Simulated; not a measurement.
A nudged elastic band was laid between two geometries of BH6P (8 atoms, charge 0, multiplicity 1).

The calculation used RKS B3LYP-D4/def2-SVP.

* movable images: 7
* climbing image: yes
* spring: 5.0 eV/Å²
* optimiser: quadratic models (default)
* start path: through a guess of the saddle point
* force threshold: 0.03 eV/Å
* iteration limit: 60
* end points: relaxed

Image 0:

```xyz
8
Properties=species:S:1:pos:R:3
B -0.567 0.232 -0.932
P 0.442 -0.186 0.679
H -1.712 0.348 -0.528
H -0.375 -0.735 -1.649
H -0.059 1.267 -1.326
H 0.426 0.758 1.736
H 1.840 -0.386 0.562
H 0.097 -1.355 1.402
```

Image 8:

```xyz
8
Properties=species:S:1:pos:R:3
B -0.567 0.232 -0.932
P 0.441 -0.185 0.680
H -0.967 1.366 -0.732
H -1.439 -0.620 -0.953
H 0.263 0.134 -1.820
H -0.243 -0.159 1.921
H 1.550 0.635 1.004
H 1.053 -1.460 0.776
```

(1) What changes between the two ends?

(2) What energy profile does the band end with?

(3) What is the geometry of the highest image?

(4) What are the harmonic wavenumbers there?

Results:

(1) No bond is made or broken. The dihedral H5–B1–P2–H8 goes from 180 to -60°. The two ends are copies of one structure, up to a mirror image or an exchange of like atoms.

(2) The run converged. The highest image is number 4 of 0 to 8, 9.6 kJ/mol above the ends, which have the same energy within 2 meV. A vibrational analysis at the climbing image gives one clearly imaginary mode, 227i cm⁻¹: a first-order saddle point.

```tsv
image	path coordinate (Å)	energy (kJ/mol)	dihedral H5–B1–P2–H8 (°)
0	0.00	0.0	180
1	0.39	1.5	-165
2	0.78	4.9	-150
3	1.17	8.2	-135
4	1.56	9.6	-120
5	1.95	8.2	-105
6	2.33	4.9	-90
7	2.72	1.5	-75
8	3.11	0.0	-60
```

(3) 
```xyz
8
Properties=species:S:1:pos:R:3
B -0.577 0.235 -0.947
P 0.448 -0.187 0.690
H -1.457 0.977 -0.552
H -0.967 -0.853 -1.332
H 0.243 0.763 -1.673
H 0.032 0.387 1.917
H 1.822 0.161 0.739
H 0.548 -1.540 1.101
```

(4) 227i, 463, 464, 496, 804, 804, 1019, 1105, 1120, 1120, 1144, 1145, 2438, 2448, 2460, 2461, 2538, 2543 cm⁻¹.

The run took 2.1 min on 1 thread of AMD EPYC (Zen 3), on a shared host, peak memory 0.12 GiB.
